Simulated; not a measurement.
Geometry (Å), basis cc-pVQZ:
```xyz
7

C     -0.15862    -0.44840     0.84420
N     -0.05110     0.87639     0.02017
C     -0.06304    -0.43538    -0.65724
H      0.92160     1.19925    -0.01677
H     -0.95122    -0.63772    -1.26524
H      0.86217    -0.68804     1.21639
H      0.85512    -0.70556    -1.19735
```

Output of a run of the program:

```
Functional definition: PBE
integrals: 0.89 GiB planned
1679 factors; integrals over basis functions are off by at most 9.4e-4 eV
mean field: 1.85 GiB planned
mean field evaluation 1: about -3619.2331 eV, gradient 3.7e1 eV
mean field evaluation 2: about -3619.2301 eV, gradient 3.7e1 eV
mean field evaluation 4: about -3621.6488 eV, gradient 2.2e1 eV
mean field evaluation 8: about -3622.8640 eV, gradient 5.5e-1 eV
mean field evaluation 16: about -3622.8639 eV, gradient 2.6e-4 eV
mean field evaluation 32: about -3622.8605 eV, gradient 4.5e-1 eV
mean field -3622.86386666 eV, -133.1377914344 hartree, gradient 3.9e-6 eV, S^2 0.000000; 1 other end points of the search recorded, 0 dependent functions left out
3 core orbitals not correlated
reference -3602.21082744 eV, -132.3788062424 hartree; 9, 9 occupied and 273, 273 virtual orbitals, 1679 factors
Total energy: -3628.82291034 eV, -133.3567822505 hartree
```

Problem. Write an input that produces this run.

Solution. This is not unique; one that fits is 
Input:
```yaml
crystal:
  periodic: [false, false, false]
  atoms:
    - {symbol: C, position_ang: [-0.15861997, -0.44840327, 0.84420222]}
    - {symbol: N, position_ang: [-0.05110176, 0.87639105, 0.02017386]}
    - {symbol: C, position_ang: [-0.06304151, -0.43537575, -0.65724438]}
    - {symbol: H, position_ang: [0.92160219, 1.19925050, -0.01676903]}
    - {symbol: H, position_ang: [-0.95121643, -0.63771648, -1.26523745]}
    - {symbol: H, position_ang: [0.86217217, -0.68803607, 1.21639129]}
    - {symbol: H, position_ang: [0.85512331, -0.70556113, -1.19734895]}
basis:
  gaussian:
    orbitals: cc-pVQZ
hamiltonian:
  xc: pbe
total_charge: -1
magnetization: {spin_polarized: false}
correlation: {method: rpa, electrons: outside_noble_gas}
```
